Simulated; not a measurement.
## Hexagonal-diamond Si (model structure): lattice parameter a by level of theory

No measured value is used here.

Q: Put these levels in order of the lattice parameter a that they give for hexagonal-diamond Si (model structure), smallest first: HSE06, PBE, PBE-D3(BJ).

A: PBE-D3(BJ) (3.815 Å), HSE06 (3.833 Å), PBE (3.851 Å)

K meshes differ between the levels. The program's density-functional and Hartree–Fock values are scalar-relativistic unless marked +SOC, with PAW data made under PBE.

A model structure was made by putting elements into a prototype or built by hand; it is no filed structure, need not be a known phase, and can be a saddle point held by its symmetry.
